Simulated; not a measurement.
**C₂H₂ClNO: how energies converge with the basis set**

The task here is to estimate one member of a computed series from the others.

Computed with an electronic-structure code, Gaussian basis. Level: one geometry, several basis sets.

Plan: PBE0-D4/def2-SVP; ωB97M-V/def2-SVP; PBE0-D4/def2-QZVPP; ωB97M-V/def2-QZVPP; the functionals' def2-TZVPP values are taken from earlier runs.

## The relaxed structure

The geometry comes from an earlier relaxation with PBE0-D4 in a triple-zeta def2 set; it is a stationary point, not always the lowest conformer.

SMILES `ClC1=NCO1`, 7 atoms, charge 0, spin multiplicity 1.

Atoms are counted from 1 here; the program's logs count them from 0.

Bond lengths: Cl1–C2 1.684 Å, C2–N3 1.276 Å, C2–O5 1.349 Å, N3–C4 1.463 Å, C4–O5 1.471 Å, C4–H6 1.090 Å, C4–H7 1.090 Å. Angles: Cl1–C2–N3 132.6°, Cl1–C2–O5 121.8°, N3–C2–O5 105.6°, C2–N3–C4 83.1°, N3–C4–O5 90.9°, N3–C4–H6 114.7°, N3–C4–H7 114.7°, O5–C4–H6 110.5°, O5–C4–H7 110.5°, H6–C4–H7 113.2°, C2–O5–C4 80.4°.

The first run:

in.yaml reads:

```yaml
crystal:
  periodic: [false, false, false]
  atoms:
    - {symbol: Cl, position_ang: [-2.238415, -1.213500, -0.603643]}
    - {symbol: C, position_ang: [-0.792627, -0.405666, -0.296446]}
    - {symbol: N, position_ang: [-0.070145, 0.371119, -1.005236]}
    - {symbol: C, position_ang: [0.767350, 0.397323, 0.193551]}
    - {symbol: O, position_ang: [-0.159973, -0.507469, 0.890205]}
    - {symbol: H, position_ang: [0.810957, 1.362056, 0.698206]}
    - {symbol: H, position_ang: [1.743952, -0.071863, 0.077764]}
basis:
  gaussian: {orbitals: def2-SVP}
hamiltonian: {xc: pbe0, dispersion: d4}
output: {orbitals: {seedname: orbitals}}
```

Run with:

```bash
dft run in.yaml --threads 2 --pin off --events-out ev --progress --plain --max-ram 4352MiB
```

Steps of the session up to this table: PBE0-D4 in def2-SVP; ωB97M-V in def2-SVP; PBE0-D4 in def2-QZVPP; ωB97M-V in def2-QZVPP.

One table of the session follows, with a row left open; its other results are not shown here.

```
functional       basis  HOMO (eV)  LUMO (eV)
   PBE0-D4    def2-SVP          ?          ?
   PBE0-D4  def2-TZVPP      -8.25      -0.14
   PBE0-D4  def2-QZVPP      -8.29      -0.22
   ωB97M-V    def2-SVP     -10.37       2.42
   ωB97M-V  def2-TZVPP     -10.52       2.12
   ωB97M-V  def2-QZVPP     -10.57       1.96
```

**Question.** Estimate the row for PBE0-D4, def2-SVP.

The run gave: HOMO (eV): -8.13; LUMO (eV): 0.09. In the column «HOMO (eV)» it is the highest.

Wall time of the runs with 7 atoms in the input: PBE0-D4/def2-SVP single point, 1.2 s; PBE0-D4/def2-TZVPP single point, 3.1 s; wB97M-V/def2-SVP single point, 5.5 s; PBE0-D4/def2-QZVPP single point, 7.5 s; wB97M-V/def2-TZVPP single point, 12 s; wB97M-V/def2-QZVPP single point, 19 s. They ran on 2 threads of Arm Neoverse V1. This isn't a like-for-like benchmark. The hosts were shared, and the program was a development build.
